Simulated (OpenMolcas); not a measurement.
# HBS (hydrogen boron sulfide), step by step

Aim: a single-point energy (HF/ANO-RCC-MB), then a single-point energy (CASSCF(8,8)/ANO-RCC-VTZP), then the energy (CASPT2(8,8)/ANO-RCC-VTZP) of HBS (hydrogen boron sulfide). 

Program for the calculation: OpenMolcas 26.06.

## Step 1: The molecule

The species is HBS (3 atoms), meant as a singlet with charge 0. As SMILES, `B=S`. The shape is that of a GFN2-xTB optimisation.

Bond lengths: B1–S2 1.592 Å, B1–H3 1.144 Å. Angles: S2–B1–H3 179.9°.

## Step 2: A single-point energy at HF/ANO-RCC-MB (DKH2) (run 1)

Contents of input.xyz:

```xyz
3

B     -0.041030    -0.016100     0.142540
S      0.395320     0.146510    -1.379660
H     -0.354300    -0.130410     1.237110
```

Contents of step1.input:

```
* BHS Hartree-Fock

&GATEWAY
  Coord=input.xyz
  Basis=ANO-RCC-MB
  Group=NoSym

&SEWARD

&SCF
  PrOrbitals=1 1
```

Command:

```
$ export MOLCAS_MEM=1860
$ pymolcas step1.input > step1.log
```

The log of the run:

```text
--- Start Module: gateway ---
[...]
--- Stop Module: gateway /rc=_RC_ALL_IS_WELL_ ---
--- Start Module: seward ---
[...]
      Basis functions           15
--- Stop Module: seward /rc=_RC_ALL_IS_WELL_ ---
--- Start Module: scf ---
[...]
       Convergence after   8 Iterations
[...]
::    Total SCF energy                               -423.8042424129
[...]
      Total spin, S                                     0.0000000000
[...]
      Total electronic charge=   22.000000
      Total            charge=   -0.000000
[...]
      Dipole Moment (debye):
      Origin of the operator (angstrom)=    0.2689    0.0995   -0.9387
                   X= -4.2176E-01               Y= -1.5782E-01               Z=  1.4708E+00           Total=  1.5382E+00
      Quadrupole Moment (debye*angstrom):
[...]
--- Stop Module: scf /rc=_RC_ALL_IS_WELL_ ---
[...]
```

It took 2 s on 1 thread of Arm Neoverse V1, shared host; peak memory 0.37 GiB.

## Step 3: The energy at CASSCF(8,8)/ANO-RCC-VTZP (DKH2, RICD fitting) (run 2)

input.xyz is that of step 2.

Contents of step2.input:

```
* BHS CASSCF

&gateway
  coord = input.xyz
  basis = ANO-RCC-MB
  group = NoSym

&seward

&rasscf
  fileorb = $CurrDir/step1.ScfOrb
  spin = 1
  nactel = 8 0 0
  inactive = 7
  ras2 = 8
  orblisting = Nothing
>>> COPY $Project.RunFile RUNFIL1
>>> COPY $Project.RasOrb INPORB

&gateway
  coord = input.xyz
  basis = ANO-RCC-VTZP
  group = NoSym
  ricd

&seward
>>> COPY $Project.RunFile RUNFIL2

&expbas

&rasscf
  fileorb = $Project.ExpOrb
  spin = 1
  nactel = 8 0 0
  inactive = 7
  ras2 = 8
  orblisting = Nothing
  orbappear = Compact
```

Command:

```
$ export MOLCAS_MEM=1860
$ pymolcas step2.input > step2.log
```

The log of the run:

```text
--- Start Module: gateway ---
[...]
--- Stop Module: gateway /rc=_RC_ALL_IS_WELL_ ---
[...]
      Basis functions           15
[...]
      Number of active orbitals                  8
[...]
      Spin quantum number                      0.0
[...]
      Active orbitals                            8
[...]
      Number of CSFs                          1764
[...]
      Number of root(s) required                 1
[...]
      Convergence after  9 iterations
[...]
      printout of CI-coefficients larger than  0.05 for root  1
      energy=    -423.889071
      conf/sym  11111111     Coeff  Weight
             1  22220000  -0.96050 0.92256
            18  22202000   0.11210 0.01257
            29  22udud00  -0.10110 0.01022
            51  u22du0d0  -0.06743 0.00455
            60  22020200   0.11210 0.01257
            82  u2d20ud0   0.06744 0.00455
[...]
      Natural orbitals and occupation numbers for root  1
      sym 1:   1.975395   1.979687   1.941851   1.941850   0.060950   0.060950   0.028273   0.011045
      ************************************************************************************************************************
      *                                                    Final results                                                     *
[...]
::    RASSCF root number  1 Total energy:   -423.88907127
[...]
      Basis functions           78
[...]
--- Start Module: expbas ---
[...]
--- Stop Module: expbas /rc=_RC_ALL_IS_WELL_ ---
--- Start Module: rasscf ---
[...]
      Convergence after 18 iterations
[...]
      Natural orbitals and occupation numbers for root  1
      sym 1:   1.966119   1.982532   1.957171   1.957171   0.047483   0.047483   0.026373   0.015668
      ************************************************************************************************************************
      *                                                    Final results                                                     *
[...]
::    RASSCF root number  1 Total energy:   -424.01556589
[...]
      Total electronic charge=   22.000000
      Total            charge=   -0.000000
[...]
      Dipole Moment (debye):
      Origin of the operator (angstrom)=    0.2689    0.0995   -0.9387
                   X= -4.0013E-01               Y= -1.4890E-01               Z=  1.3960E+00           Total=  1.4598E+00
      Quadrupole Moment (debye*angstrom):
[...]
--- Stop Module: rasscf /rc=_RC_ALL_IS_WELL_ ---
[...]
```

Wall time 10 s (1 thread of Arm Neoverse V1, shared host); peak memory 0.37 GiB.

## Step 4: A single-point energy at CASPT2(8,8)/ANO-RCC-VTZP (DKH2, RICD fitting, ipea shift 0.25 Eh, pt2 variant SS) (run 3)

input.xyz is that of step 3.

Contents of step3.inp:

```
&GATEWAY
 COORD = input.xyz
 BASIS = ANO-RCC-VTZP
 GROUP = NoSym
 RICD

&SEWARD

&RASSCF
 FILEORB = $CurrDir/step2.RasOrb
 SPIN = 1
 NACTEL = 8 0 0
 INACTIVE = 7
 RAS2 = 8
 ORBLISTING = Nothing
 ORBAPPEAR = Compact

&CASPT2
 IMAGINARY = 0.2
```

Command:

```
$ export MOLCAS_MEM=1860
$ pymolcas step3.inp > step3.log
```

The log of the run:

```text
--- Start Module: gateway ---
[...]
--- Stop Module: gateway /rc=_RC_ALL_IS_WELL_ ---
[...]
      Basis functions           78
[...]
--- Start Module: rasscf ---
[...]
      Number of active orbitals                  8
[...]
      Spin quantum number                      0.0
[...]
      Active orbitals                            8
[...]
      Number of CSFs                          1764
[...]
      Number of root(s) required                 1
[...]
      Convergence after  7 iterations
[...]
      printout of CI-coefficients larger than  0.05 for root  1
      energy=    -424.015566
      conf/sym  11111111     Coeff  Weight
             1  22220000  -0.96642 0.93397
            18  22202000   0.09479 0.00898
            29  22udud00  -0.08387 0.00703
            51  u22du0d0  -0.05034 0.00253
            60  22020200   0.09479 0.00898
            82  u2d20ud0   0.05034 0.00253
[...]
      Natural orbitals and occupation numbers for root  1
      sym 1:   1.966115   1.982530   1.957169   1.957169   0.047485   0.047485   0.026375   0.015670
      ************************************************************************************************************************
      *                                                    Final results                                                     *
[...]
::    RASSCF root number  1 Total energy:   -424.01556589
[...]
      Total electronic charge=   22.000000
      Total            charge=   -0.000000
[...]
      Dipole Moment (debye):
      Origin of the operator (angstrom)=    0.2689    0.0995   -0.9387
                   X= -4.0011E-01               Y= -1.4890E-01               Z=  1.3959E+00           Total=  1.4597E+00
      Quadrupole Moment (debye*angstrom):
[...]
--- Stop Module: rasscf /rc=_RC_ALL_IS_WELL_ ---
[...]
--- Start Module: caspt2 ---
[...]
      E2 (Variational):          -0.1809468163
      Total energy:            -424.1965127081
[...]
      Reference weight:           0.93384
[...]
::    CASPT2 Root  1     Total energy:   -424.19651271
[...]
--- Stop Module: caspt2 /rc=_RC_ALL_IS_WELL_ ---
[...]
```

It took 8.1 s on 1 thread of Arm Neoverse V1, shared host; peak memory 0.083 GiB.

## Step 5: Summary of results

```
                                                       quantity          value
                             run 1, HF/ANO-RCC-MB: total energy  -423.80424 Eh
                            run 1, HF/ANO-RCC-MB: dipole moment         1.54 D
                              run 1, HF/ANO-RCC-MB: HOMO energy      -12.41 eV
                              run 1, HF/ANO-RCC-MB: LUMO energy        1.97 eV
                            run 1, HF/ANO-RCC-MB: HOMO–LUMO gap       14.38 eV
                  run 2, CASSCF(8,8)/ANO-RCC-VTZP: total energy  -424.01557 Eh
run 2, CASSCF(8,8)/ANO-RCC-VTZP: dipole moment (CASSCF density)         1.46 D
                  run 3, CASPT2(8,8)/ANO-RCC-VTZP: total energy  -424.19651 Eh
run 3, CASPT2(8,8)/ANO-RCC-VTZP: dipole moment (CASSCF density)         1.46 D
```

What this shows: Mulliken charges (run 1, HF/ANO-RCC-MB) run from -0.10 on S2 to +0.08 on H3; they depend strongly on the basis. Mulliken charges (run 2, CASSCF(8,8)/ANO-RCC-VTZP) run from -0.17 on S2 to +0.10 on H3; they depend strongly on the basis. Mulliken charges (run 3, CASPT2(8,8)/ANO-RCC-VTZP) of the CASSCF density run from -0.17 on S2 to +0.10 on H3; they depend strongly on the basis.
